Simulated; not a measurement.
System: K3Sb (P6₃/mmc, No. 194). Method: PBE0 (PAW).

Run with plane-wave cutoff 460 eV, 6×6×2 k mesh (along the axes of the cell as run), Fermi–Dirac smearing 0.01 eV, scalar-relativistic PAW data made under PBE.

Cell (relaxed with PBEsol):

```xyz
8
Lattice="6.0155 0.0000 0.0000 -3.0078 5.2096 0.0000 0.0000 0.0000 10.6769" Properties=species:S:1:pos:R:3 pbc="T T T"
K      0.0000     3.4731     9.8047
K      3.0078     1.7365     0.8722
K      3.0078     1.7365     4.4663
K      0.0000     3.4731     6.2106
K      0.0000     0.0000     2.6692
K      0.0000     0.0000     8.0077
Sb     3.0078     1.7365     8.0077
Sb     0.0000     3.4731     2.6692
```

**Question.** Estimate the band gap that the calculation returns.

**Answer.** 
band gap: 1.56 eV

Note: cell and atoms aren't relaxed at this level (largest force component 0.02 eV/Å, pressure 0.5 GPa).

Spin–orbit coupling is not included; with these elements it can move the gap by several tenths of an eV or more.

Computed values are for the static lattice.

Computing time: around 22 core-minutes (rough).
